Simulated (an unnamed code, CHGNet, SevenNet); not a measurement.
## 2H MoTe₂: formation enthalpy by level of theory

No measured value is used here.

| level (code) | value (eV/atom) |
|---|---|
| CHGNet 0.3.0 (CHGNet) | -0.616 |
| SevenNet-l3i5 (SevenNet) | -0.309 |
| LDA (unnamed code) | -0.291 |
| PBE (unnamed code) | (withheld) |
| PBEsol (unnamed code) | -0.288 |
| r²SCAN (unnamed code) | -0.304 |
| HSE06 (unnamed code) | (withheld) |

### Question
Some entries are withheld; supply them.

### Answer

- PBE (unnamed code), value (eV/atom): -0.268
- HSE06 (unnamed code), value (eV/atom): -0.340

Density-functional levels without +SOC have no spin–orbit coupling, which shifts binding energies of heavy elements. CHGNet 0.3.0: the energies of CHGNet 0.3.0 hold corrections fitted to measured formation enthalpies. LDA, PBE, PBEsol, r²SCAN, HSE06: the cell comes from a level without a dispersion term, which matters for the spacing of layers, chains or molecules. r²SCAN, HSE06: tellurium, which serves as a reference, relaxed to a cell well above its measured volume. Each level is taken at its own relaxed cell. Cutoffs and k meshes differ between the levels. The unnamed code's density-functional and Hartree–Fock values are scalar-relativistic unless marked +SOC, with PAW data made under PBE.

Machine-learned potentials (CHGNet 0.3.0, SevenNet-l3i5) are trained on DFT data, which may include these solids.
